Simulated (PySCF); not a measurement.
A series of substituents X on one scaffold: ethyl-X. Isolated molecules, 0 K electronic values unless said otherwise. One relaxed conformer stands for each flexible species; it need not be the lowest. Strings in code marks are SMILES.

The four lowest singlet excitations (Tamm–Dancoff). The numbers are results of PBE-D3(BJ)/def2-TZVP // B3LYP-D3(BJ)/def2-TZVP (PySCF), not measurements. Excitations are Tamm–Dancoff values on a coarser integration grid. The basis has no diffuse functions, so Rydberg states are missing or too high.

```
state  energy (eV)  wavelength (nm)  oscillator strength
-----  -----------  ---------------  -------------------
S1            5.75              216                0.001
S2            6.75              184                0.056
S3            7.19              172                0.004
S4            7.84              158                0.042
```

Question: Name which member gives these states.
(A) `CC[S@](C)=O` (C–C–S–O torsion 44°)
(B) `CCOC` (C–C–O–C torsion 73°)
(C) `CCC#N`
(D) `CCC(=O)O` (C–C–C–O torsion 0°, O–C–O–H torsion 0°)

Answer: D, `CCC(=O)O` (C–C–C–O torsion 0°, O–C–O–H torsion 0°)
